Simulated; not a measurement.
Ideal-gas functions of `ClC=C1C=C1` at 600 K and 1 bar, from a frequency run at PBE0-D4/def2-TZVP.

Molar mass 86.52 g/mol, point group Cs (symmetry number 1), electronic degeneracy 1, moments of inertia 28.052, 235.13, 263.183 u Å². Harmonic wavenumbers (cm⁻¹, unscaled): 166, 249, 450, 457, 694, 723, 777, 890, 908, 955, 1057, 1108, 1284, 1612, 1874, 3248, 3273, 3315.

Use S(trans) = R[1.5 ln M + 2.5 ln T − 1.1517]; rotational temperatures θ = 24.2544 K / I; S(rot) = R[ln(√π/σ · √(T³/θAθBθC)) + 1.5]; for each mode x = 1.438777 ν̃/T, S = R[x/(eˣ − 1) − ln(1 − e⁻ˣ)] and H = RT x/(eˣ − 1); 1 cm⁻¹ = 0.0119627 kJ/mol; R = 8.31446 J/(mol·K).

Question: By hand: the entropy, in J/(mol·K).

Answer: Translation 179.0. Rotation: θ = 0.8646, 0.1032, 0.0922 K, giving 117.0. Vibration, mode by mode: 16.03, 12.72, 8.07, 7.96, 4.98, 4.71, 4.25, 3.43, 3.31, 3.03, 2.50, 2.27, 1.63, 0.86, 0.52, 0.03, 0.03, 0.03, in all 76.4. Electronic 0.0. Sum 372.4 J/(mol·K).

Question: By hand: H − E and G − E in kJ/mol, counted from the electronic energy.

Answer: Zero-point energy ½ × 23040 × 0.0119627 = 137.8; thermal vibration 26.4; translation, rotation and pV give 4 RT = 20.0. H − E = 184.2 kJ/mol, and G − E = 184.2 − 600 × 372.4/1000 = -39.2 kJ/mol.

Vibration gives 21 % of the entropy.

Wall times of runs on this molecule (8 atoms): PBE0-D4/def2-TZVP relaxation, 23 s; PBE0-D4/def2-TZVP vibrational analysis, 2 min. They ran on 2 threads of Arm Neoverse V2. The hosts were shared, so the times are rough. The program was a development build.
